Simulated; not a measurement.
The gradient vanishes at this geometry of B2H6, here in pieces BH3 + BH3 (point group D3h).

```xyz
8

B      0.0000     0.0000    -1.9033
B      0.0000     0.0000     1.9033
H      1.1995     0.0000    -1.8980
H     -0.5998     1.0388    -1.8980
H     -0.5998    -1.0388    -1.8980
H      1.1995     0.0000     1.8980
H     -0.5998     1.0388     1.8980
H     -0.5998    -1.0388     1.8980
```
Charge 0, spin multiplicity 1.

Q: Is this stationary point a minimum or a saddle point for PBE-D3(BJ)/def2-TZVP, restricted? Give the evidence from the Hessian.

A: Saddle of order 4, 159i, 158i, 73i, 72i cm⁻¹. Vibrational wavenumbers (cm⁻¹): 159i, 158i, 73i, 72i, 6, 32 (the lowest ones). The lowest imaginary mode moves mainly H3, H6, H5, H4, H7. Stepping along it and relaxing lowers the energy by 26.2 kcal/mol: the atoms rearrange to a network that is three-dimensional, 8 bonds (1 B with 4 neighbours, 1 B with 5 neighbours, 1 H with 2 neighbours), and the point group is then Cs (first-order saddle, 754i cm⁻¹). Further pushes lead 26.2 kcal/mol lower still, to a minimum (three-dimensional, 9 bonds (2 B with 5 neighbours, 2 H with 2 neighbours); D2h). The finite-difference Hessian keeps the D3 coordination weights fixed.
